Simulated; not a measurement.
# PBE0/6-31G(d) (spherical functions) run of C6H12 (cyclohexane)

Aim: the vertical ionisation energy of C6H12 (cyclohexane) at PBE0/6-31G* (spherical functions), from 2 runs. 

Program for the calculation: unnamed code.

23 further runs of the same task are left out: 23 set aside as unsound or not needed. Runs told in other sessions of the task aren't counted.

### 1 The molecule

The species is C6H12 (18 atoms), meant as a singlet with charge 0. SMILES: `C1CCCCC1`. The shape is that of a PBE0-D4/def2-TZVP optimisation. The six-membered ring is boat-like, not the chair, which as a rule lies lower.

Some bond lengths: C1–C2 1.521 Å, C2–C3 1.534 Å, C3–C4 1.534 Å, C4–C5 1.521 Å, C1–C6 1.534 Å, C5–C6 1.534 Å, C1–H7 1.093 Å, C1–H8 1.096 Å, C2–H9 1.096 Å, C2–H10 1.093 Å, C3–H11 1.094 Å, C3–H12 1.094 Å, C4–H13 1.093 Å, C4–H14 1.096 Å, C5–H15 1.093 Å, C5–H16 1.096 Å. Some angles: C1–C2–C3 110.7°, C2–C1–C6 110.7°, C2–C3–C4 112.0°, C3–C4–C5 110.7°, C4–C5–C6 110.7°, C1–C6–C5 112.0°, C1–C2–H9 108.8°, C1–C2–H10 111.0°, C3–C2–H9 110.0°, C3–C2–H10 110.2°.

### 2 The energy at PBE0/6-31G(d) (spherical functions)

in.yaml reads:

```yaml
crystal:
  periodic: [false, false, false]
  atoms:
    - {symbol: C, position_ang: [-0.180660, 1.314990, -0.533360]}
    - {symbol: C, position_ang: [1.194740, 0.763490, -0.190250]}
    - {symbol: C, position_ang: [1.243670, -0.752660, -0.418870]}
    - {symbol: C, position_ang: [-0.117920, -1.415100, -0.172900]}
    - {symbol: C, position_ang: [-0.896330, -0.663440, 0.896060]}
    - {symbol: C, position_ang: [-1.243510, 0.752710, 0.419240]}
    - {symbol: H, position_ang: [-0.183860, 2.407650, -0.500010]}
    - {symbol: H, position_ang: [-0.422420, 1.042030, -1.566780]}
    - {symbol: H, position_ang: [1.414230, 0.990950, 0.859030]}
    - {symbol: H, position_ang: [1.972790, 1.259100, -0.776800]}
    - {symbol: H, position_ang: [1.571300, -0.963090, -1.441570]}
    - {symbol: H, position_ang: [1.996170, -1.195980, 0.240470]}
    - {symbol: H, position_ang: [0.017110, -2.463560, 0.105540]}
    - {symbol: H, position_ang: [-0.704420, -1.419870, -1.098590]}
    - {symbol: H, position_ang: [-1.806540, -1.203340, 1.170010]}
    - {symbol: H, position_ang: [-0.287590, -0.613210, 1.805900]}
    - {symbol: H, position_ang: [-1.350930, 1.412340, 1.285790]}
    - {symbol: H, position_ang: [-2.215790, 0.746980, -0.082920]}
basis:
  gaussian: {orbitals: 6-31G_st_-spherical.json}
magnetization: {spin_polarized: false, initial_magnetization: 0}
hamiltonian: {xc: pbe0}
accuracy: high
output: {orbitals: {seedname: orbitals}}
```

The basis set 6-31G* is read from a file made from the Basis Set Exchange's data (not shown).

Command:

```
$ dft run in.yaml --threads 1 --pin off --max-ram 3480MiB --events-out events.jsonl --progress --plain --runs-dir runs
```

Output:

```text
Warning: RAYON_NUM_THREADS=1 ignored (pool sized by the plan → 1); use --threads N
Functional definition: PBE0
  name "PBE0"
  parameter a = 0.25
  parameter kappa = 0.804
  parameter beta = 0.06672455060314922
  exchange = (1 - a)*pbe_x(kappa = kappa, mu = beta*pi^2/3) + a*exact_x
  correlation = pbe_c(beta = beta)
2892 factors; integrals over basis functions are off by at most 3.5e-9 eV
mean field evaluation 1: about -6402.1346 eV, gradient 5.6e1 eV
mean field evaluation 2: about -6398.8465 eV, gradient 6.7e1 eV
mean field evaluation 4: about -6409.8599 eV, gradient 4.8e-1 eV
mean field evaluation 8: about -6410.3163 eV, gradient 8.9e-2 eV
mean field evaluation 16: about -6410.3163 eV, gradient 4.0e-6 eV
mean field -6410.31633370 eV, -235.5747801950 hartree, gradient 8.0e-8 eV, S^2 0.000000; 0 other end points of the search recorded, 0 dependent functions left out
reference -6410.31633569 eV, -235.5747802681 hartree; 24, 24 occupied and 84, 84 virtual orbitals, 2892 factors
Total energy: -6410.31633569 eV, -235.5747802681 hartree
```

Wall time 17 s (1 thread of Intel Xeon Platinum 8259CL at 2.50GHz (Skylake/Cascade Lake), shared host); peak memory 0.5 GiB.

### 3 The doublet cation, same level

input.yaml reads:

```yaml
basis:
  gaussian:
    orbitals: 6-31G_st_-spherical.json
crystal:
  periodic: [false, false, false]
  atoms:
    - symbol: C
      position_ang: [-0.180660, 1.314990, -0.533360]
    - symbol: C
      position_ang: [1.194740, 0.763490, -0.190250]
    - symbol: C
      position_ang: [1.243670, -0.752660, -0.418870]
    - symbol: C
      position_ang: [-0.117920, -1.415100, -0.172900]
    - symbol: C
      position_ang: [-0.896330, -0.663440, 0.896060]
    - symbol: C
      position_ang: [-1.243510, 0.752710, 0.419240]
    - symbol: H
      position_ang: [-0.183860, 2.407650, -0.500010]
    - symbol: H
      position_ang: [-0.422420, 1.042030, -1.566780]
    - symbol: H
      position_ang: [1.414230, 0.990950, 0.859030]
    - symbol: H
      position_ang: [1.972790, 1.259100, -0.776800]
    - symbol: H
      position_ang: [1.571300, -0.963090, -1.441570]
    - symbol: H
      position_ang: [1.996170, -1.195980, 0.240470]
    - symbol: H
      position_ang: [0.017110, -2.463560, 0.105540]
    - symbol: H
      position_ang: [-0.704420, -1.419870, -1.098590]
    - symbol: H
      position_ang: [-1.806540, -1.203340, 1.170010]
    - symbol: H
      position_ang: [-0.287590, -0.613210, 1.805900]
    - symbol: H
      position_ang: [-1.350930, 1.412340, 1.285790]
    - symbol: H
      position_ang: [-2.215790, 0.746980, -0.082920]
total_charge: 1
magnetization:
  spin_polarized: true
  initial_magnetization: 1
hamiltonian:
  xc: pbe0
accuracy: high
output: {orbitals: {seedname: orbitals}}
```

The basis set 6-31G* is read from a file made from the Basis Set Exchange's data (not shown).

Command:

```
$ dft run input.yaml --threads 1 --pin off --max-ram 3480MiB --events-out events.jsonl --progress --plain --runs-dir runs
```

Output:

```text
Warning: RAYON_NUM_THREADS=1 ignored (pool sized by the plan → 1); use --threads N
Functional definition: PBE0
  name "PBE0"
  parameter a = 0.25
  parameter kappa = 0.804
  parameter beta = 0.06672455060314922
  exchange = (1 - a)*pbe_x(kappa = kappa, mu = beta*pi^2/3) + a*exact_x
  correlation = pbe_c(beta = beta)
2892 factors; integrals over basis functions are off by at most 3.5e-9 eV
mean field evaluation 1: about -6387.4143 eV, gradient 5.0e1 eV
mean field evaluation 2: about -6381.6762 eV, gradient 6.1e1 eV
mean field evaluation 4: about -6399.7214 eV, gradient 1.4e0 eV
mean field evaluation 8: about -6400.1842 eV, gradient 7.1e-2 eV
mean field evaluation 16: about -6400.1842 eV, gradient 6.2e-4 eV
mean field evaluation 32: about -6400.1842 eV, gradient 3.0e-5 eV
mean field evaluation 64: about -6400.1803 eV, gradient 8.1e-2 eV
mean field evaluation 96: about -6400.1782 eV, gradient 6.7e-8 eV
mean field -6400.18432667 eV, -235.2024358043 hartree, gradient 1.8e-8 eV, S^2 0.751983; 6 other end points of the search recorded, 0 dependent functions left out
reference -6400.18432872 eV, -235.2024358797 hartree; 24, 23 occupied and 84, 85 virtual orbitals, 2892 factors
Total energy: -6400.18432872 eV, -235.2024358797 hartree
```

Wall time 3.1 min (1 thread of Intel Xeon Platinum 8259CL at 2.50GHz (Skylake/Cascade Lake), shared host); peak memory 0.74 GiB.

### 4 Outcome

At PBE0/6-31G* (spherical functions):

| quantity | value |
| --- | --- |
| singlet C6H12: total energy | -235.57478 Eh |
| singlet C6H12: HOMO energy | -8.14 eV |
| singlet C6H12: LUMO energy | 2.54 eV |
| singlet C6H12: HOMO–LUMO gap | 10.68 eV |
| doublet cation: total energy | -235.20244 Eh |
| doublet cation: HOMO energy (highest over α and β) | -13.78 eV |
| doublet cation: LUMO energy (lowest over α and β) | -12.13 eV |
| doublet cation: ⟨S²⟩ | 0.752 |
| vertical ionisation energy (to the doublet cation) | 10.132 eV |

**Reading.** Removing an electron at fixed nuclei costs 10.13 eV (978 kJ/mol). The negative HOMO energy of the first species, 8.14 eV, lies 1.99 eV below that difference.
